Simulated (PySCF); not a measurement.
Unknown compound

An unknown has the formula C₄H₁₁P. Its calculated NMR data are:

¹H NMR (600 MHz, computed): δ 2.87 (m, 1H), 1.66 (m, 4H), 1.23 (m, 6H).

¹³C{¹H} NMR (computed): δ 23.2 (CH2), 14.5 (CH3).

- NMR shieldings at PBE0/pcSseg-1/GIAO
- coordinates at the GFN2-xTB level
- program: PySCF
- a single conformation, non-relativistic Hamiltonian, fast rotation and ring inversion assumed for equivalent nuclei, no solvent

δ = σ(ref) − σ, references computed at the same level: ¹H (σref 31.72) and ¹³C (σref 186.93) against TMS.

Question: Deduce the structure.

Answer: 
- 2 carbon signals for 4 carbons: some carbons are equivalent by symmetry or fast rotation.
- Carbon types of the structure: 2 × CH2, 2 × CH3, leaving 1 H on heteroatoms.
- δC 23.2: sp3 CH2 bonded to P.
- δC 14.5: methyl carbon; aliphatic region, no heteroatom directly attached.
- δH 2.87: hydrogen on a phosphorus bonded to 2 C.
- δH 1.66: hydrogen on an sp3 CH2 bonded to P.
- δH 1.23: hydrogen on a methyl carbon.

The compound is `CCPCC`.

The shifts were computed for this structure.

Splittings by ³¹P in the carbon and heteronuclear signals aren't shown, as no couplings were computed. Shifts are as computed. Against solution values, carbons near 30 ppm lie about +3 ppm off and those near 130 ppm about +5 ppm. Of 1211 compounds with measured shifts, 218 miss one by over three times the rms of a fit or turn the order of signals round; such compounds aren't used in these exercises. No couplings were computed; multiplicities are counted from neighbouring protons, with m where these are inequivalent, close in shift, in a saturated or five-membered ring or joined by F or P, and br s for small geminal =CH2 splittings.

Cost: the PBE0/pcSseg-1 NMR shielding run behind this (16 atoms in its input) needed 16 s on one thread (processor not recorded).
